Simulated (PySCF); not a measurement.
Zinc-blende BP: smallest direct gap on the k points sampled by level of theory

No measured gap is used here.

| level (code) | value (eV) |
|---|---|
| PBE (PySCF) | [?] |
| PBE0 (PySCF) | 5.16 ± 0.06 |
| Hartree–Fock (PySCF) | 11.15 ± 0.2 |
| evGW@PBE (PySCF) | 4.61 ± 0.05 |
| G0W0@Hartree–Fock (PySCF) | 6.06 ± 0.06 |
| G0W0@PBE (PySCF) | 4.28 ± 0.05 |
| G0W0@PBE0 (PySCF) | [?] |

Task: Fill in the missing entries.

Result: 
- PBE (PySCF), value (eV): 3.40 ± 0.03
- G0W0@PBE0 (PySCF), value (eV): 4.82 ± 0.04

At these levels the smallest gap is indirect and lower: PBE 1.21, PBE0 2.79, Hartree–Fock 8.22, evGW@PBE 2.17, G0W0@Hartree–Fock 3.30, G0W0@PBE 1.94, G0W0@PBE0 2.36 eV. Computed values are for a static lattice.  A ± on a computed value is a rough bar: the spread of its extrapolation, a floor set from checks against published values, or a statistical error. Values are at the measured cell.
